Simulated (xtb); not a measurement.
O2, charge +2, singlet, at a GFN2-xTB geometry of the parent state (a state made from the parent by changing its charge); GFN0-xTB (xtb).

The xtb input:
```
$ xtb mol.xyz --gfn 0 --chrg 2 --uhf 0 --json

# file mol.xyz
2

O     -0.00000000    -0.00000000    -0.60495136
O      0.00000000     0.00000000     0.60495136
```

Output, abridged:

```
   ID    Z sym.   atoms
    1    8 O      1, 2

           -------------------------------------------------
          |                Calculation Setup                |
           -------------------------------------------------

           -------------------------------------------------
          |                 G F N 0 - x T B                 |
           -------------------------------------------------

          ...................................................
          :                      SETUP                      :
          :.................................................:
          :  # basis functions                   8          :
          :  # atomic orbitals                   8          :
          :  # shells                            4          :
          :  # electrons                        10          :
          :  electronic temp.          300.0000000     K    :
          :  accuracy                    1.0000000          :
          :  -> integral cutoff          0.2500000E+02      :
          :  -> integral neglect         0.1000000E-07      :
          ...................................................

         :::::::::::::::::::::::::::::::::::::::::::::::::::::
         ::                     SUMMARY                     ::
         :::::::::::::::::::::::::::::::::::::::::::::::::::::
         :: total energy              -2.120476951331 Eh    ::
         :: gradient norm              0.354958425496 Eh/a0 ::
         :: HOMO-LUMO gap              4.495642677989 eV    ::
         ::.................................................::
         :: H0 energy                 -5.812163241850 Eh    ::
         :: repulsion energy           0.006949631878 Eh    ::
         :: electrostat energy         3.684776575727 Eh    ::
         :: -> Gsolv                   0.000000000000 Eh    ::
         ::    -> Gsasa                0.000000000000 Eh    ::
         ::    -> Gshift               0.000000000000 Eh    ::
         :: dispersion energy         -0.000039917086 Eh    ::
         :: short-range corr.          0.000000000000 Eh    ::
         :: add. restraining           0.000000000000 Eh    ::
         :: total charge               2.000000000000 e     ::
         :::::::::::::::::::::::::::::::::::::::::::::::::::::

           -------------------------------------------------
          |                Property Printout                |
           -------------------------------------------------

    * Orbital Energies and Occupations

         #    Occupation            Energy/Eh            Energy/eV
      -------------------------------------------------------------
         1        2.0000           -0.7376660             -20.0729
         2        2.0000           -0.6510923             -17.7171
         3        2.0000           -0.5075782             -13.8119
         4        2.0000           -0.5075782             -13.8119
         5        2.0000           -0.5021670             -13.6647 (HOMO)
         6                         -0.3369551              -9.1690 (LUMO)
         7                         -0.3369551              -9.1690
         8                          0.0624708               1.6999
      -------------------------------------------------------------
                  HL-Gap            0.1652118 Eh            4.4956 eV
             Fermi-level            0.0000000 Eh            0.0000 eV

     #   Z          covCN         q      C6AA      α(0)
     1   8 O        0.979     1.000     6.508     3.424
     2   8 O        0.979     1.000     6.508     3.424

 Mol. C6AA /au·bohr⁶  :         26.033028
 Mol. C8AA /au·bohr⁸  :        525.360680
 Mol. α(0) /au        :          6.848451

Wiberg/Mayer (AO) data.
largest (>0.10) Wiberg bond orders for each atom

 ---------------------------------------------------------------------------
     #   Z sym  total        # sym  WBO       # sym  WBO       # sym  WBO
 ---------------------------------------------------------------------------
     1   8 O    3.000 --     2 O    3.000
     2   8 O    3.000 --     1 O    3.000
 ---------------------------------------------------------------------------

Topologies differ in total number of bonds
Writing topology from bond orders to xtbtopo.mol

 dipole moment from electron density (au)
     X       Y       Z
  -0.0000   0.0000  -0.0000  total (Debye):    0.000

           -------------------------------------------------
          | TOTAL ENERGY               -2.120476951331 Eh   |
          | GRADIENT NORM               0.354958425496 Eh/α |
          | HOMO-LUMO GAP               4.495642677989 eV   |
           -------------------------------------------------

normal termination of xtb
```
